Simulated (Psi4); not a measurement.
# C2H− (SMILES [C-]#C) at HF/6-31+G(d,p) (spherical functions, sweep point 5)

What is the vertical singlet–triplet gap of C2H− at HF/6-31+G** (spherical functions, sweep point 5)? Input form: a Python script.

The results are computed with Psi4 1.11.

## 1. Starting point

The species is C2H− (3 atoms), meant as a singlet with charge -1. As SMILES, `[C-]#C`. The shape is that of a PBE0-D4/def2-TZVPD optimisation.

Bond lengths: C1–C2 1.239 Å, C2–H3 1.071 Å. Angles: C1–C2–H3 180.0°.

## 2. A single-point energy at HF/6-31+G(d,p) (spherical functions, sweep point 5)

c2h.py

```python
import psi4

psi4.set_memory(1600000000)
psi4.set_num_threads(1)
psi4.core.set_output_file('run.log', False)

molecule = psi4.geometry("""
-1 1
C      1.18996054     1.69395050     0.84206196
C     -0.05631384    -0.08012439    -0.03949528
H     -1.13364670    -1.61382611    -0.80256669
units au
symmetry c1
""")

psi4.set_options(dict(basis='6-31+G**', reference='rhf', puream=True, scf_type='pk'))

result, w = psi4.energy('scf', return_wfn=True)
print(f'total energy {result:.8f} hartree = {result * 27.211386:.5f} eV')
for k, v in sorted(psi4.core.scalar_variables().items()):
    print(f'{k:45s} {v:18.10f}')
```

Started as:

```bash
python c2h.py
```

run.log:

```text
[...]
  Running in c1 symmetry.
[...]
  Nuclear repulsion =   19.721480025166684
[...]
  Multiplicity = 1
[...]
  Nalpha       = 7
  Nbeta        = 7
[...]
    Number of basis functions: 41
[...]
   @RHF iter   1:   -76.09075930309298   -9.31266e-01   1.00357e-02 DIIS/ADIIS
[...]
   @RHF iter   8:   -76.21214329849602   -9.47644e-09   3.86180e-07 DIIS
[...]
    Orbital Energies [Eh]
    ---------------------
    Doubly Occupied:
       1A    -10.973530     2A    -10.968262     3A     -0.744802
       4A     -0.476818     5A     -0.168603     6A     -0.127684
       7A     -0.127684
[...]
  @RHF Final Energy:   -76.21214329849602
   => Energetics <=
    Nuclear Repulsion Energy =             19.7214800251666844
    One-Electron Energy =                -144.6924624713088008
    Two-Electron Energy =                  48.7588391476460927
    Total Energy =                        -76.2121432984960165
[...]
 Multipole Moments:
 ------------------------------------------------------------------------------------
     Multipole            Electronic (a.u.)      Nuclear  (a.u.)        Total (a.u.)
 ------------------------------------------------------------------------------------
 L = 1.  Multiply by 2.5417464519 to convert [e a0] to [Debye]
 Dipole X            :         -0.2743829            1.4078964            1.1335136
 Dipole Y            :         -0.1118872            0.5744680            0.4625808
 Dipole Z            :         -0.0000000           -0.0000000           -0.0000000
 Magnitude           :                                                    1.2242688
[...]
```

Standard output:

```text
total energy -76.21214330 hartree = -2073.83805 eV
CURRENT ENERGY                                    -76.2121432985
CURRENT REFERENCE ENERGY                          -76.2121432985
DD SOLVATION ENERGY                                 0.0000000000
HF KINETIC ENERGY                                  76.1043587193
HF POTENTIAL ENERGY                              -152.3165020178
HF TOTAL ENERGY                                   -76.2121432985
HF VIRIAL RATIO                                     2.0014162734
NUCLEAR REPULSION ENERGY                           19.7214800252
ONE-ELECTRON ENERGY                              -144.6924624713
PCM POLARIZATION ENERGY                             0.0000000000
PE ENERGY                                           0.0000000000
SCF ITERATION ENERGY                              -76.2121432985
SCF ITERATIONS                                      8.0000000000
SCF TOTAL ENERGY                                  -76.2121432985
TWO-ELECTRON ENERGY                                48.7588391476
```

Run time: 1.9 s. Hardware: 1 thread of Intel Xeon Platinum 8375C at 2.90GHz (Ice Lake), shared host; peak memory 0.19 GiB.

## 3. The triplet, same level

calc.py

```python
import psi4

psi4.set_memory('1600 MB')
psi4.set_num_threads(1)
psi4.set_output_file('psi4.out', False)

geom = psi4.geometry("""
-1 3
C      1.18996054     1.69395050     0.84206196
C     -0.05631384    -0.08012439    -0.03949528
H     -1.13364670    -1.61382611    -0.80256669
units bohr
symmetry c1
""")

psi4.set_options({
    'basis': '6-31+G**',
    'reference': 'uhf',
    'puream': True,
    'scf_type': 'pk',
    'maxiter': 150,
})

result = psi4.energy('scf', molecule=geom)
print('E =', round(result, 9))
```

Started as:

```bash
python calc.py
```

psi4.out:

```text
[...]
  Running in c1 symmetry.
[...]
  Nuclear repulsion =   19.721480025166684
[...]
  Multiplicity = 3
[...]
  Nalpha       = 8
  Nbeta        = 6
[...]
    Number of basis functions: 41
[...]
   @UHF iter   1:   -75.89648751228324   -7.36994e-01   1.07841e-02 ADIIS/DIIS
[...]
   @UHF iter  18:   -76.05208405043074    1.18281e-07   4.79794e-07 DIIS
[...]
   @S^2 Observed:                2.341153122E+00
[...]
    Orbital Energies [Eh]
    ---------------------
    Alpha Occupied:
       1A    -11.090891     2A    -11.040926     3A     -0.836180
       4A     -0.531009     5A     -0.399858     6A     -0.255211
       7A     -0.235944     8A      0.097279
    Alpha Virtual:
       9A      0.217486    10A      0.230220    11A      0.266357
      12A      0.277848    13A      0.279188    14A      0.317971
      15A      0.379360    16A      0.407004    17A      0.445967
      18A      0.552414    19A      0.765543    20A      1.026236
      21A      1.049942    22A      1.050364    23A      1.170894
      24A      1.175369    25A      1.197205    26A      1.320355
[...]
  @UHF Final Energy:   -76.05208405043074
   => Energetics <=
    Nuclear Repulsion Energy =             19.7214800251666844
    One-Electron Energy =                -143.4697172065424979
    Two-Electron Energy =                  47.6961531309450848
    Total Energy =                        -76.0520840504307216
  UHF NO Occupations:
  HONO-2 :    6  A 1.8885207
  HONO-1 :    7  A 1.0000000
[...]
 Multipole Moments:
 ------------------------------------------------------------------------------------
     Multipole            Electronic (a.u.)      Nuclear  (a.u.)        Total (a.u.)
 ------------------------------------------------------------------------------------
 L = 1.  Multiply by 2.5417464519 to convert [e a0] to [Debye]
 Dipole X            :         -2.5239033            1.4078964           -1.1160069
 Dipole Y            :         -1.0290851            0.5744680           -0.4546171
 Dipole Z            :         -0.0000000           -0.0000000           -0.0000000
 Magnitude           :                                                    1.2050510
[...]
```

The script printed:

```text
E = -76.05208405
```

Run time: 1.6 s. Hardware: 1 thread of Intel Xeon Platinum 8375C at 2.90GHz (Ice Lake), shared host; peak memory 0.19 GiB.

## 4. Summary of results

At HF/6-31+G** (spherical functions, sweep point 5):

```
                                                      quantity         value
                                         singlet: total energy  -76.21214 Eh
                                          singlet: HOMO energy      -3.47 eV
                                          singlet: LUMO energy       6.01 eV
singlet: HOMO–LUMO gap (to an unbound level, set by the basis)       9.49 eV
                                         triplet: total energy  -76.05208 Eh
                   triplet: HOMO energy (highest over α and β)       2.65 eV
                    triplet: LUMO energy (lowest over α and β)       4.93 eV
                                                 triplet: ⟨S²⟩         2.341
              vertical energy of the triplet above the singlet      4.355 eV
```

In words: At this shape the triplet lies 4.36 eV (420 kJ/mol) above the singlet. For an anion a state so high probably lies above electron detachment. ⟨S²⟩ (triplet) is 2.34 where a pure triplet has 2.00: the reference is spin-contaminated. The HOMO (triplet) lies at positive energy, 2.65 eV: the electron is unbound at this level or held by a compact basis; values depend on the basis.
